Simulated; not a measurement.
A nudged elastic band was laid between two geometries of BFH₃N (6 atoms, charge 0, multiplicity 1).

The calculation used RKS B3LYP-D4/def2-SVP.

```json
{
 "movable images": "7",
 "climbing image": "yes",
 "spring": "5.0 eV/Å²",
 "optimiser": "quadratic models (default)",
 "start path": "through a guess of the saddle point",
 "force threshold": "0.05 eV/Å",
 "iteration limit": "60",
 "end points": "relaxed"
}
```

First end point:

```xyz
6
Properties=species:S:1:pos:R:3
B 0.109 -0.022 0.107
H 0.150 -0.463 1.231
F 1.233 0.454 -0.446
N -1.079 0.004 -0.621
H -1.955 -0.342 -0.251
H -1.137 0.370 -1.566
```

Last end point:

```xyz
6
Properties=species:S:1:pos:R:3
B -0.585 -0.242 0.266
H 1.237 -0.002 0.690
F 2.068 0.324 0.347
N -1.546 -0.073 -0.690
H -2.519 -0.346 -0.560
H -1.334 0.338 -1.599
```

Q: Which bonds break or form, and what moves?

A: Bonds broken: B1–H2, B1–F3. Bonds formed: H2–F3. BFH3N becomes BH2N + FH.

Q: What energy profile does the band end with?

A: The run converged. The highest image is number 5 of 0 to 8, 108.5 kcal/mol above the first end and 3.4 kcal/mol above the last; the last end lies 105.2 kcal/mol above the first. Neighbouring images differ by up to 1.8 eV, so the band resolves the path poorly. A vibrational analysis at the climbing image gives one clearly imaginary mode, 848i cm⁻¹: a first-order saddle point. The orbitals stay closed-shell, which can raise the energy where a bond breaks towards radicals; this wasn't checked here.

| image | path coordinate (Å) | energy (kcal/mol) | B1–H2 (Å) | B1–F3 (Å) | H2–F3 (Å) |
| --- | --- | --- | --- | --- | --- |
| 0 | 0.00 | 0.0 | 1.21 | 1.34 | 2.20 |
| 1 | 0.32 | 2.9 | 1.20 | 1.34 | 2.12 |
| 2 | 0.64 | 16.5 | 1.19 | 1.36 | 1.90 |
| 3 | 0.96 | 52.6 | 1.18 | 1.50 | 1.61 |
| 4 | 1.28 | 94.2 | 1.25 | 1.76 | 1.36 |
| 5 | 1.59 | 108.5 | 1.43 | 2.00 | 1.10 |
| 6 | 2.02 | 105.6 | 1.77 | 2.40 | 0.97 |
| 7 | 2.44 | 105.2 | 1.85 | 2.59 | 0.96 |
| 8 | 2.87 | 105.2 | 1.89 | 2.71 | 0.96 |

Q: What is the geometry of the highest image?

A: 
```xyz
6
Properties=species:S:1:pos:R:3
B -0.448 -0.301 0.450
H 0.923 -0.076 0.790
F 1.330 0.414 -0.108
N -1.278 -0.074 -0.611
H -2.257 -0.342 -0.608
H -0.948 0.379 -1.460
```

The run took 2.7 min on 1 thread of Arm Neoverse V1, with other jobs on the host, peak memory 0.1 GiB.
